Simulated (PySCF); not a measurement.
# SiH3Cl (SMILES [SiH3]Cl), step by step, part 2 of 2

PySCF 2.14.0. The steps go on from the part before.

## Step 4: The energy at MP2/def2-SVP (density fitting with cc-pvtz-jkfit) (run 3)

Input file input.py:

```python
# [SiH3]Cl
from pyscf import gto, scf, mp

molecule = gto.M(
    atom='''
Si  -0.160673   0.039433  -0.020162
Cl   1.815079  -0.494297   0.309191
H   -0.964082  -0.470057   1.094511
H   -0.591767  -0.559686  -1.286275
H   -0.234498   1.501431  -0.087089
''',
    max_memory=1860,
    verbose=4,
    basis='def2-svp',
)

mf = scf.RHF(molecule)
mf = mf.density_fit(auxbasis='cc-pvtz-jkfit')
mf.kernel()

pt = mp.MP2(mf).run()
e_tot = pt.e_tot
print('E(%s) = %.9f' % ('MP2', e_tot))
```

On the command line:

```
$ OMP_NUM_THREADS=1 python input.py
```

The program printed:

```text
PySCF version 2.14.0

[INPUT] num. atoms = 5
[INPUT] num. electrons = 34
[INPUT] charge = 0
[INPUT] spin (= nelec alpha-beta = 2S) = 0
[INPUT] symmetry False subgroup None
[INPUT] Mole.unit = angstrom
[INPUT] Symbol           X                Y                Z      unit          X                Y                Z       unit  Magmom
[INPUT]  1 Si    -0.160673000000   0.039433000000  -0.020162000000 AA   -0.303627965612   0.074517570270  -0.038100658123 Bohr   0.0
[INPUT]  2 Cl     1.815079000000  -0.494297000000   0.309191000000 AA    3.430002204449  -0.934085954194   0.584286310180 Bohr   0.0
[INPUT]  3 H     -0.964082000000  -0.470057000000   1.094511000000 AA   -1.821850941623  -0.888278992935   2.068326030324 Bohr   0.0
[INPUT]  4 H     -0.591767000000  -0.559686000000  -1.286275000000 AA   -1.118277559555  -1.057653255753  -2.430707470875 Bohr   0.0
[INPUT]  5 H     -0.234498000000   1.501431000000  -0.087089000000 AA   -0.443136996758   2.837293384932  -0.164574358462 Bohr   0.0

nuclear repulsion = 85.9261979862443
number of shells = 25
number of NR pGTOs = 93
number of NR cGTOs = 51
basis = def2-svp
ecp = {}

******** <class 'pyscf.df.df_jk.DFRHF'> ********
method = DFRHF
initial guess = minao
damping factor = 0
level_shift factor = 0
DIIS = <class 'pyscf.scf.diis.CDIIS'>
diis_start_cycle = 1
diis_space = 8
diis_damp = 0
SCF conv_tol = 1e-09
SCF conv_tol_grad = None
SCF max_cycles = 50
direct_scf = False
Set gradient conv threshold to 3.16228e-05
Initial guess from minao.
******** <class 'pyscf.df.df.DF'> ********
auxbasis = cc-pvtz-jkfit
init E= -749.794183389
  HOMO = -0.375777534782011  LUMO = 0.0753224891916404  gap/eV = 12.27506
cycle= 1 E= -749.950699939069  delta_E= -0.157  |g|= 0.284  |ddm|= 1.84
  HOMO = -0.432605168054163  LUMO = 0.11002596552237  gap/eV = 14.76575
cycle= 2 E= -749.979644835911  delta_E= -0.0289  |g|= 0.0984  |ddm|= 0.462
  HOMO = -0.449058783768979  LUMO = 0.13742261788323  gap/eV = 15.95897
cycle= 3 E= -749.982841467151  delta_E= -0.0032  |g|= 0.0214  |ddm|= 0.143
  HOMO = -0.44722149653062  LUMO = 0.140240443607533  gap/eV = 15.98565
cycle= 4 E= -749.983087752977  delta_E= -0.000246  |g|= 0.00272  |ddm|= 0.045
  HOMO = -0.447892128283006  LUMO = 0.139348106111207  gap/eV = 15.97962
cycle= 5 E= -749.983092510303  delta_E= -4.76e-06  |g|= 0.000619  |ddm|= 0.007
  HOMO = -0.447838563868899  LUMO = 0.139380406879406  gap/eV = 15.97904
cycle= 6 E= -749.983092794429  delta_E= -2.84e-07  |g|= 0.000164  |ddm|= 0.00158
  HOMO = -0.44788606445963  LUMO = 0.139384919350555  gap/eV = 15.98046
cycle= 7 E= -749.983092813769  delta_E= -1.93e-08  |g|= 3.89e-05  |ddm|= 0.00042
  HOMO = -0.447883446591975  LUMO = 0.139388159673541  gap/eV = 15.98047
cycle= 8 E= -749.983092814972  delta_E= -1.2e-09  |g|= 7.8e-06  |ddm|= 0.000104
  HOMO = -0.44788427944835  LUMO = 0.13938801940772  gap/eV = 15.98049
cycle= 9 E= -749.983092815027  delta_E= -5.48e-11  |g|= 1.03e-06  |ddm|= 2.74e-05
  HOMO = -0.44788439972772  LUMO = 0.139388064139062  gap/eV = 15.98050
Extra cycle  E= -749.983092815026  delta_E= 9.09e-13  |g|= 3.71e-07  |ddm|= 3.18e-06
converged SCF energy = -749.983092815026

******** <class 'pyscf.mp.dfmp2.DFRMP2'> ********
nocc = 17, nmo = 51
E(DFRMP2) = -750.238287811637  E_corr = -0.255194996610946
E(SCS-DFRMP2) = -750.241448978659  E_corr = -0.258356163633608
E_corr(same-spin) = -0.0552436526533006
E_corr(oppo-spin) = -0.199951343957645
E(MP2) = -750.238287812
```

It took 1.8 s on 1 thread of Intel Xeon at 2.70GHz, shared host; peak memory 0.11 GiB.

## Step 5: The excited states at ADC(2)/ma-def2-TZVP (root kind ee) (run 4)

Input file run.py:

```python
from pyscf import gto, scf, adc

mol = gto.Mole()
mol.atom = [
    ('Si', (-0.160673, 0.039433, -0.020162)),
    ('Cl', (1.815079, -0.494297, 0.309191)),
    ('H', (-0.964082, -0.470057, 1.094511)),
    ('H', (-0.591767, -0.559686, -1.286275)),
    ('H', (-0.234498, 1.501431, -0.087089)),
]
mol.spin = 0
mol.max_memory = 1860
mol.verbose = 4
mol.basis = 'ma-def2-tzvp'
mol.build()

myscf = scf.RHF(mol)
myscf.kernel()

myadc = adc.ADC(myscf)
myadc.method = 'adc(2)'

myadc.method_type = 'ee'
e, vec, osc, x = myadc.kernel(nroots=10)

roots = e * 27.211386
print('root  energy (eV)  strength')
for i, (w, f) in enumerate(zip(roots, osc), 1):
    print('%3d %10.4f %10.5f' % (i, w, f))
```

On the command line:

```
$ OMP_NUM_THREADS=1 python run.py
```

The program printed:

```text
PySCF version 2.14.0

[INPUT] num. atoms = 5
[INPUT] num. electrons = 34
[INPUT] charge = 0
[INPUT] spin (= nelec alpha-beta = 2S) = 0
[INPUT] symmetry False subgroup None
[INPUT] Mole.unit = angstrom
[INPUT] Symbol           X                Y                Z      unit          X                Y                Z       unit  Magmom
[INPUT]  1 Si    -0.160673000000   0.039433000000  -0.020162000000 AA   -0.303627965612   0.074517570270  -0.038100658123 Bohr   0.0
[INPUT]  2 Cl     1.815079000000  -0.494297000000   0.309191000000 AA    3.430002204449  -0.934085954194   0.584286310180 Bohr   0.0
[INPUT]  3 H     -0.964082000000  -0.470057000000   1.094511000000 AA   -1.821850941623  -0.888278992935   2.068326030324 Bohr   0.0
[INPUT]  4 H     -0.591767000000  -0.559686000000  -1.286275000000 AA   -1.118277559555  -1.057653255753  -2.430707470875 Bohr   0.0
[INPUT]  5 H     -0.234498000000   1.501431000000  -0.087089000000 AA   -0.443136996758   2.837293384932  -0.164574358462 Bohr   0.0

nuclear repulsion = 85.9261979862443
number of shells = 42
number of NR pGTOs = 158
number of NR cGTOs = 100
basis = ma-def2-tzvp
ecp = {}

******** <class 'pyscf.scf.hf.RHF'> ********
method = RHF
initial guess = minao
damping factor = 0
level_shift factor = 0
DIIS = <class 'pyscf.scf.diis.CDIIS'>
diis_start_cycle = 1
diis_space = 8
diis_damp = 0
SCF conv_tol = 1e-09
SCF conv_tol_grad = None
SCF max_cycles = 50
direct_scf = True
direct_scf_tol = 1e-13
Set gradient conv threshold to 3.16228e-05
Initial guess from minao.
init E= -750.073296362513
  HOMO = -0.375295769048338  LUMO = 0.0275244482336502  gap/eV = 10.96130
cycle= 1 E= -750.214132200407  delta_E= -0.141  |g|= 0.29  |ddm|= 1.46
  HOMO = -0.44202072133043  LUMO = 0.036181579709331  gap/eV = 13.01255
cycle= 2 E= -750.243987710214  delta_E= -0.0299  |g|= 0.121  |ddm|= 0.342
  HOMO = -0.454309748730731  LUMO = 0.0445413560873354  gap/eV = 13.57443
cycle= 3 E= -750.247878585365  delta_E= -0.00389  |g|= 0.0277  |ddm|= 0.111
  HOMO = -0.452633612478592  LUMO = 0.0456796947111194  gap/eV = 13.55980
cycle= 4 E= -750.248249205004  delta_E= -0.000371  |g|= 0.00541  |ddm|= 0.0374
  HOMO = -0.452858611324821  LUMO = 0.0454798008007909  gap/eV = 13.56048
cycle= 5 E= -750.248265769938  delta_E= -1.66e-05  |g|= 0.00114  |ddm|= 0.00798
  HOMO = -0.452866934058018  LUMO = 0.0454340886083487  gap/eV = 13.55946
cycle= 6 E= -750.248266758191  delta_E= -9.88e-07  |g|= 0.000334  |ddm|= 0.00225
  HOMO = -0.452913349165522  LUMO = 0.0454391012670239  gap/eV = 13.56086
cycle= 7 E= -750.248266845564  delta_E= -8.74e-08  |g|= 8.22e-05  |ddm|= 0.000779
  HOMO = -0.45290402453993  LUMO = 0.0454408142299877  gap/eV = 13.56065
cycle= 8 E= -750.248266850994  delta_E= -5.43e-09  |g|= 2.12e-05  |ddm|= 0.000218
  HOMO = -0.452909429201583  LUMO = 0.0454410457025107  gap/eV = 13.56081
cycle= 9 E= -750.248266851334  delta_E= -3.39e-10  |g|= 4.6e-06  |ddm|= 4.88e-05
  HOMO = -0.452908476615108  LUMO = 0.045441194633353  gap/eV = 13.56079
Extra cycle  E= -750.248266851341  delta_E= -7.62e-12  |g|= 1.87e-06  |ddm|= 7.24e-06
converged SCF energy = -750.248266851341

******** <class 'pyscf.adc.radc.RADC'> ********
******** ADC Orbital Information ********
Number of Frozen Occupied Orbitals: 0
Number of Frozen Virtual Orbitals: 0
Number of Active Occupied Orbitals: 17
Number of Active Virtual Orbitals: 83
*****************************************
Reference correlation energy (doubles): -0.51219374
MP2 correlation energy of reference state (a.u.) = -0.51219374

******** <class 'pyscf.adc.radc_ee.RADCEE'> ********
max_space = 12
max_cycle = 50
conv_tol = 1e-08
```

Run time: 17 min. Hardware: 1 thread of Intel Xeon at 2.70GHz, shared host.

The run was cut off at its time limit.

## Step 6: Results

This closing draws on all 2 parts.

```
                                                  quantity                value
                   run 1, HF/pc-1: total energy at the end        -750.19769 Eh
                             run 1, HF/pc-1: dipole moment               2.06 D
                               run 1, HF/pc-1: HOMO energy            -12.36 eV
                               run 1, HF/pc-1: LUMO energy              3.14 eV
                             run 1, HF/pc-1: HOMO–LUMO gap             15.50 eV
                run 2, HF/pc-1: lowest harmonic wavenumber             554 cm⁻¹
               run 2, HF/pc-1: highest harmonic wavenumber            2426 cm⁻¹
                         run 2, HF/pc-1: zero-point energy          74.3 kJ/mol
                         run 3, MP2/def2-SVP: total energy        -750.23829 Eh
 run 3, MP2/def2-SVP: dipole moment (Hartree–Fock density)               1.73 D
  run 3, MP2/def2-SVP: HOMO energy (Hartree–Fock orbitals)            -12.19 eV
  run 3, MP2/def2-SVP: LUMO energy (Hartree–Fock orbitals)              3.79 eV
run 3, MP2/def2-SVP: HOMO–LUMO gap (Hartree–Fock orbitals)             15.98 eV
                   run 3, MP2/def2-SVP: correlation energy           -255.2 mEh
                                run 4, ADC(2)/ma-def2-TZVP  no result (timeout)
```

In words: The program (run 2, HF/pc-1) took a symmetry number of 1 where this shape has 3, so the entropy in its output is too high by R ln(3/1) = 2.18 cal/(mol K). The optimisation (run 1, HF/pc-1) took 5 steps and changed the energy by -0.268 eV. Mulliken charges (run 1, HF/pc-1) run from -0.43 on Cl2 to +0.84 on Si1; they depend strongly on the basis. All 9 modes (run 2, HF/pc-1) are real, so the shape is a minimum at this level. At HF/pc-1: The measured dipole moment is 1.31 D (NIST CCCBDB); the computed value is 0.75 D (57 %) too high. 1 of the 4 runs did not end normally.
